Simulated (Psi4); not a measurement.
# BSiH5 (boranylsilane): B2PLYP/def2-TZVP (density fitting for correlation)

What is the energy change on altering one bond length of BSiH5 (boranylsilane) at B2PLYP/def2-TZVP (density fitting for correlation)? 

The results are computed with Psi4 1.11.

## 1. The molecule

BSiH5 has 7 atoms, charge 0, and is taken as a singlet. As SMILES, `B[SiH3]`. The coordinates come from a PBE0-D4/def2-TZVP relaxation.

Bond lengths: B1–Si2 2.010 Å, B1–H3 1.196 Å, B1–H4 1.195 Å, Si2–H5 1.492 Å, Si2–H6 1.492 Å, Si2–H7 1.487 Å. Angles: B1–Si2–H5 108.8°, B1–Si2–H6 108.8°, B1–Si2–H7 115.1°, Si2–B1–H3 118.9°, Si2–B1–H4 123.6°, H5–Si2–H6 107.3°, H5–Si2–H7 108.3°, H6–Si2–H7 108.3°, H3–B1–H4 117.5°.

## 2. A single-point energy at B2PLYP/def2-TZVP (density fitting for correlation)

bh5si.py reads:

```python
import psi4

psi4.set_memory(2200000000)
psi4.set_num_threads(1)
psi4.core.set_output_file('output.dat', False)

molecule = psi4.geometry("""
B
Si 1 2.009933
H 1 1.19642 2 118.94554
H 1 1.194994 3 117.45115 2 -179.99763
H 2 1.492369 1 108.78924 4 121.71038
H 2 1.492263 5 107.3331 1 -117.54871
H 2 1.487359 6 108.28026 5 116.68502
symmetry c1
no_reorient
no_com
""")

psi4.set_options({
    'puream': True,
    'e_convergence': 1e-09,
    'd_convergence': 1e-08,
    'scf_type': 'pk',
    'dft_radial_points': 99,
    'dft_spherical_points': 590,
    'num_frozen_docc': 6,
})

e = psi4.energy('b2plyp/def2-TZVP')
print(f'b2plyp/def2-TZVP energy: {e:.10f} Eh')
```

Launch:

```console
python bh5si.py
```

output.dat:

```text
[...]
  Running in c1 symmetry.
[...]
  Nuclear repulsion =   47.564449245815545
[...]
  Multiplicity = 1
[...]
  Nalpha       = 12
  Nbeta        = 12
[...]
    Number of basis functions: 98
[...]
   @RKS iter   1:  -317.02628257949846   -6.72282e-01   3.09734e-03 DIIS/ADIIS
[...]
   @RKS iter   9:  -317.07561834765818   -1.90425e-11   5.45739e-09 DIIS
[...]
    Orbital Energies [Eh]
    ---------------------
    Doubly Occupied:
       1A    -67.210214     2A     -7.124413     3A     -5.612858
       4A     -3.866915     5A     -3.866719     6A     -3.866048
       7A     -0.638757     8A     -0.554814     9A     -0.432412
      10A     -0.403686    11A     -0.390080    12A     -0.351360
[...]
  @RKS Final Energy:  -317.07561834765818
   => Energetics <=
    Nuclear Repulsion Energy =             47.5644492458155455
    One-Electron Energy =                -531.4807405148302450
    Two-Electron Energy =                 179.6425690343208146
    DFT Exchange-Correlation Energy =     -12.8018961129642808
    Empirical Dispersion Energy =           0.0000000000000000
    VV10 Nonlocal Energy =                  0.0000000000000000
    Total Energy =                       -317.0756183476581782
[...]
 Multipole Moments:
 ------------------------------------------------------------------------------------
     Multipole            Electronic (a.u.)      Nuclear  (a.u.)        Total (a.u.)
 ------------------------------------------------------------------------------------
 L = 1.  Multiply by 2.5417464519 to convert [e a0] to [Debye]
 Dipole X            :         -0.0001010            0.0000434           -0.0000576
 Dipole Y            :         -0.1917071            0.1610882           -0.0306189
 Dipole Z            :         -0.8502480            0.6811895           -0.1690585
 Magnitude           :                                                    0.1718088
[...]
```

The script printed:

```text
b2plyp/def2-TZVP energy: -317.1486601395 Eh
```

Wall time 21 s (1 thread of Intel Xeon Platinum 8259CL at 2.50GHz (Skylake/Cascade Lake), shared host); peak memory 0.9 GiB.

## 3. The distorted shape at the same level

input.in reads:

```
memory 2200 mb

molecule geom {
  0 1
  B     -0.251045    -1.269038     0.217952
  Si    -0.118745     0.705262    -0.134848
  H     -1.333845    -1.770638     0.303752
  H      0.698555    -1.982538     0.349052
  H     -0.823845     1.013362    -1.413548
  H     -0.831445     1.436662     0.953252
  H      1.474500     1.318800    -0.239500
  symmetry c1
}

set {
  basis def2-TZVP
  puream true
  e_convergence 1e-09
  d_convergence 1e-08
  scf_type pk
  dft_radial_points 99
  dft_spherical_points 590
  num_frozen_docc 6
}

energy("b2plyp")
```

Launch:

```console
psi4 -n 1 input.in input.out
```

input.out:

```text
[...]
  Running in c1 symmetry.
[...]
  Nuclear repulsion =   46.820991826101640
[...]
  Multiplicity = 1
[...]
  Nalpha       = 12
  Nbeta        = 12
[...]
    Number of basis functions: 98
[...]
   @RKS iter   1:  -317.01189492471963   -7.16468e-01   3.07341e-03 ADIIS/DIIS
[...]
   @RKS iter   9:  -317.06227764434237   -2.30216e-11   5.77438e-09 DIIS
[...]
    Orbital Energies [Eh]
    ---------------------
    Doubly Occupied:
       1A    -67.226745     2A     -7.128267     3A     -5.625988
       4A     -3.880087     5A     -3.879997     6A     -3.879275
       7A     -0.636676     8A     -0.552331     9A     -0.430386
      10A     -0.407733    11A     -0.372590    12A     -0.352453
[...]
  @RKS Final Energy:  -317.06227764434237
   => Energetics <=
    Nuclear Repulsion Energy =             46.8209918261016398
    One-Electron Energy =                -529.8754043584731335
    Two-Electron Energy =                 178.7702690764861870
    DFT Exchange-Correlation Energy =     -12.7781341884570274
    Empirical Dispersion Energy =           0.0000000000000000
    VV10 Nonlocal Energy =                  0.0000000000000000
    Total Energy =                       -317.0622776443423732
[...]
 Multipole Moments:
 ------------------------------------------------------------------------------------
     Multipole            Electronic (a.u.)      Nuclear  (a.u.)        Total (a.u.)
 ------------------------------------------------------------------------------------
 L = 1.  Multiply by 2.5417464519 to convert [e a0] to [Debye]
 Dipole X            :         -0.1794294            0.0610800           -0.1183494
 Dipole Y            :         -0.9837947            0.7475937           -0.2362011
 Dipole Z            :          0.1756179           -0.1336723            0.0419456
 Magnitude           :                                                    0.2675013
[...]
```

Run time: 18 s. Hardware: 1 thread of Intel Xeon Platinum 8259CL at 2.50GHz (Skylake/Cascade Lake), shared host; peak memory 0.9 GiB.

## 4. Outcome

Level: B2PLYP/def2-TZVP (density fitting for correlation), 6 core orbitals frozen.

```
                                                          quantity          value
                                         first shape: total energy  -317.14866 Eh
                    first shape: HOMO energy (SCF part's orbitals)       -9.56 eV
                    first shape: LUMO energy (SCF part's orbitals)       -1.09 eV
                  first shape: HOMO–LUMO gap (SCF part's orbitals)        8.47 eV
                                     distorted shape: total energy  -317.13570 Eh
                distorted shape: HOMO energy (SCF part's orbitals)       -9.59 eV
                distorted shape: LUMO energy (SCF part's orbitals)       -1.16 eV
              distorted shape: HOMO–LUMO gap (SCF part's orbitals)        8.43 eV
energy change with the Si2–H7 bond stretched from 1.487 to 1.711 Å       0.353 eV
```

In words: With the Si2–H7 bond stretched from 1.487 to 1.711 Å the energy rises by 0.35 eV (8.1 kcal/mol). The first shape isn't relaxed at this level, so the change isn't measured from a minimum.
